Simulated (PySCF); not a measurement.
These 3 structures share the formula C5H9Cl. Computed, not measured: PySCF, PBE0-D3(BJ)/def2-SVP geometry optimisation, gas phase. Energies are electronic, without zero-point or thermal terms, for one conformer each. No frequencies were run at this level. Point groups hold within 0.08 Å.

**Question.** Order them by energy at this level, lowest first, and give relative energies in kcal/mol.
A. `[CH3:1][CH:2]([CH3:3])/[CH:4]=[CH:5]/[Cl:6]` with C1–C2–C4–C5 118° (1-chloro-3-methyl-1-butene)
B. `[Cl:1][CH:2]1[CH2:3][CH2:4][CH2:5][CH2:6]1` with Cl1–C2–C3–C4 78°, C2–C3–C4–C5 24°, C3–C4–C5–C6 0°, C4–C5–C6–C2 -24°
C. `[CH3:1][CH2:2]/[CH:3]=[C:4](/[CH3:5])[Cl:6]` with C1–C2–C3–C4 -124°

**Answer.** B (0.0), C (16.2), A (21.1).

As drawn, the highest has a C=C bond outside aromatic rings, which the lowest lacks.

```csv
SMILES,E (Eh),E rel (kcal/mol),dipole (D),point group,"A, B, C (MHz)"
ClC1CCCC1,-655.49845,0.0,1.99,Cs,"4557, 2306, 2094"
CC/C=C(/C)Cl,-655.47271,16.2,1.45,C1,"4416, 1668, 1297"
CC(C)/C=C/Cl,-655.46479,21.1,1.83,Cs,"7213, 1120, 1031"
```

Cost: 3 timed runs behind this (PBE0-D3(BJ)/def2-SVP geometry optimisation; inputs of 15 atoms) took 33 to 44 s of wall time each, on one thread of Arm Neoverse V2 (where recorded). Some hosts were shared with other jobs, which can slow a run.
